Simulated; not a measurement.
## Reading a saddle point

A first-order saddle point of C2H6O, closed shell, PBE0-D4/def2-TZVP, with one imaginary mode of 1912i cm⁻¹:

```xyz
9
angstrom
O -1.0909 -0.9795 0.2383
C -0.1161 0.2915 -0.6365
H -0.9583 0.9208 -0.8995
H 0.2676 -0.3039 -1.4594
C 0.7067 0.6064 0.4687
H 0.5060 1.5204 1.0151
H 1.7397 0.2783 0.4507
H -0.1811 -0.4596 0.8801
H -0.8737 -1.8745 -0.0574
```

Program: an electronic-structure code. Basis: def2-TZVPP and def2-QZVPP. Cores are frozen in the correlated methods. Extrapolation: Hartree–Fock as exp(−7.88 √X), correlation as X^−2.97.

Which contacts change along the imaginary mode, and what lies on either side? (A judgement: the text doesn't fix the answer.)

The calculation gives: The step is C₂H₆O (CCO) → C₂H₄ (C=C) + H₂O, with the molecules in contact on both sides. Shortening one way: O1–H8; lengthening the same way: O1–C2, C5–H8.
| pair | one side (Å) | saddle (Å) | other side (Å) |
| --- | --- | --- | --- |
| O1–H8 | 2.63 | 1.23 | 0.96 |
| O1–C2 | 1.41 | 1.83 | 3.39 |
| C5–H8 | 1.09 | 1.45 | 2.45 |

Which side is lower, and how far does the saddle lie above each? (An estimate is asked for; the value comes from the calculation.)

By the calculation: The side with O1–C2, C5–H8 short is lower by 0.496 eV; the saddle lies 3.070 eV above it and 2.575 eV above the other (CCSD(T) at an estimated basis limit (MP2 extrapolated from triple and quadruple zeta, plus CCSD(T) − MP2 in triple zeta); electronic energies).

T1 diagnostic: at most 0.018.

For scale, one of the runs: CCSD(T)/def2-TZVPP, 177 basis functions, launched by `dft run in.yaml --threads 2 --pin off --events-out ev --progress --plain --max-ram 4352MiB`. Hardware: 2 CPU threads of an Intel Xeon Platinum 8223CL, shared host. Wall time 25 s; peak host memory 1.8 GiB.
